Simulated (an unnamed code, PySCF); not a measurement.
System: C$_{3}$H$_{6}$O$_{2}$, net charge 0, singlet state. 
Coordinates optimised at B3LYP-D3(BJ)/def2-TZVP (unnamed code):
```xyz
11

C     -1.8543     0.1696     0.1592
C     -0.4282    -0.1404    -0.2035
O     -0.0723    -0.8339    -1.1211
O      0.4291     0.4670     0.6430
C      1.8231     0.2390     0.3870
H     -2.5223    -0.3365    -0.5316
H     -2.0217     1.2467     0.1188
H     -2.0572    -0.1540     1.1808
H      2.0924     0.5983    -0.6055
H      2.3561     0.7951     1.1531
H      2.0542    -0.8236     0.4535
```
Charge 0, spin multiplicity 1.


Quantity: enthalpy of formation at 298 K (from the atomisation energy, B3LYP-D3(BJ)/def2-TZVP harmonic zero-point and thermal terms from PySCF, and the atoms' enthalpies of formation in the G2/97 table; no spin-orbit terms, and no core term in the frozen-core levels), in kcal/mol. Valence correlation only, unless marked. Open shells are spin-unrestricted. Spin-orbit coupling is left out. Non-relativistic. The coupled-cluster limit lacks core correlation, which all-electron functionals hold. CBS marks a two-point X^-3 extrapolation of the correlation energy; Hartree-Fock from the larger set. [CCSD(T)-MP2]/basis is that difference in the basis named.

```
level                                                                 program  enthalpy of formation at 298 K (kcal/mol)
-------------------------------------------------------------  --------------  -----------------------------------------
r2SCAN-D4/def2-TZVPD                                          unnamed + dftd4                                     -101.7
PBE0-D4/def2-TZVP                                             unnamed + dftd4                                     -102.0
B2GP-PLYP/def2-TZVPD                                                  unnamed                                      -82.0
MP2/aug-cc-pVDZ                                                       unnamed                                      -50.8
MP2/cc-pVDZ                                                           unnamed                                      -36.6
CCSD/STO-3G                                                           unnamed                                      -35.4
RI-MP2/CBS(aug-cc-pVTZ,aug-cc-pVQZ)+[CCSD(T)-MP2]/aug-cc-pVTZ         unnamed                                      -97.3
```
